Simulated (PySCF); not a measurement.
Species: C₆H₈.
Bonds: C1–C2, C2–C3 (double), C3–C4 (double), C4–C5 (double), C5–C6. Hydrogens: H7, H8, H9 on C1; H10 on C2; H11 on C5; H12, H13, H14 on C6.

The same species was optimised twice, with GFN2-xTB and with PBE0-D3(BJ)/def2-SVP (PySCF), and the same property calculations (PySCF, gas phase) were run on both structures.

| coordinate | GFN2-xTB | PBE0-D3(BJ)/def2-SVP | change |
| --- | --- | --- | --- |
| C3=C4 (Å) | 1.258 | 1.274 | +0.016 |
| C4=C5 (Å) | 1.311 | 1.323 | +0.012 |
| C2=C3 (Å) | 1.311 | 1.323 | +0.012 |
| C1–C2 (Å) | 1.495 | 1.496 | +0.001 |
| C5–C6 (Å) | 1.495 | 1.496 | +0.001 |
| C4–C5–C6 (°) | 124.0 | 125.1 | +1.1 |
| C1–C2–C3 (°) | 124.1 | 125.1 | +1.0 |
| C3–C4–C5 (°) | 178.1 | 179.2 | +1.1 |
| C2–C3–C4 (°) | 178.3 | 179.2 | +0.9 |

Rotational constants: A = 20374, B = 1303, C = 1243 MHz (GFN2-xTB) against A = 20667, B = 1269, C = 1214 MHz (PBE0-D3(BJ)/def2-SVP). Point groups within 0.08 Å: C2h and C2h. Atoms that the bonding makes alike are paired by their places after alignment.

On the GFN2-xTB structure: HOMO (eV) -6.37 [PBE0/pcSseg-1]; LUMO (eV) -1.05 [PBE0/pcSseg-1]; GIAO shielding of C1/C6 (mean) (ppm) 163.4 [PBE0/pcSseg-1]; GIAO shielding of C2/C5 (mean) (ppm) 75.4 [PBE0/pcSseg-1]; GIAO shielding of C3/C4 (mean) (ppm) 11.3 [PBE0/pcSseg-1].

What do these properties become on the PBE0-D3(BJ)/def2-SVP structure?

```csv
property,level,on GFN2-xTB,on PBE0-D3(BJ)/def2-SVP,change
HOMO (eV),PBE0/pcSseg-1,-6.37,-6.37,0.00
LUMO (eV),PBE0/pcSseg-1,-1.05,-1.12,-0.07
"energy, GFN2-xTB geometry as zero (kcal/mol)",PBE0/pcSseg-1,0.0,-0.3,-0.3
GIAO shielding of C1/C6 (mean) (ppm),PBE0/pcSseg-1,163.4,162.2,-1.2
GIAO shielding of C2/C5 (mean) (ppm),PBE0/pcSseg-1,75.4,73.6,-1.8
GIAO shielding of C3/C4 (mean) (ppm),PBE0/pcSseg-1,11.3,7.7,-3.6
```

The heavy atoms differ by 0.028 Å rms after alignment. Among bonds between heavy atoms C3=C4 changes most (+0.016 Å). Changes are differences of the printed values. Neither structure is proved a minimum here.

Wall-clock times with 14 atoms in the input: PBE0/pcSseg-1 NMR shielding (2 runs), 7.8 to 19 s each; PBE0-D3(BJ)/def2-SVP geometry optimisation, 20 s. They ran on one thread of Arm Neoverse V1 (where recorded). This isn't a like-for-like benchmark. Some hosts were shared, so the times are rough.
